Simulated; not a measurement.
# Volume per atom (Å³) in related cells

A. InP (zinc blende, F-43m)
B. Ge (diamond, Fd-3m)
C. GaAs (zinc blende, F-43m)
D. Si (diamond, Fd-3m)
E. GaN (wurtzite, P6₃mc)
F. SiC (3C, zinc blende, F-43m)

Plane-wave PAW calculations with the program, its default PAW set. Each column's cells are at rest at that level. Cells are local rest points, mostly with their start's symmetry.

```
cell    PBE
----  -----
A     26.46
B     23.89
C     23.72
D     20.46
E     11.76
F     10.50
```

With PBE the value is lowest for F and highest for A.
